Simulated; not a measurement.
We consider zinc-blende HgS (metastable phase), described by PBE0 (plane waves, PAW).

Run with plane-wave cutoff 460 eV, 8×8×8 k mesh, Fermi–Dirac smearing 0.01 eV, scalar-relativistic PAW data made under PBE.

On both sides of the equilibrium volume: at 25.489 Å³/atom the pressure is 1.05 GPa and the direct gap at Γ 0.953 eV; at 26.569 Å³/atom they are -1.41 GPa and 0.875 eV. The fitted bulk modulus is 60.2 GPa.

Problem. Work out the volume deformation potential of this gap and its pressure coefficient, in two ways.

Solution. a_V = dE_g/d ln V = (0.875 − 0.953)/ln(26.569/25.489) = -1.88 eV. Since dP = −B d ln V, dE_g/dP = −a_V/B = 31 meV/GPa. Straight from the pressures: (0.953 − 0.875)/(1.05 − (-1.41)) = 32 meV/GPa. At this level and over this range the gap at Γ widens under pressure.

Spin–orbit coupling is not included.
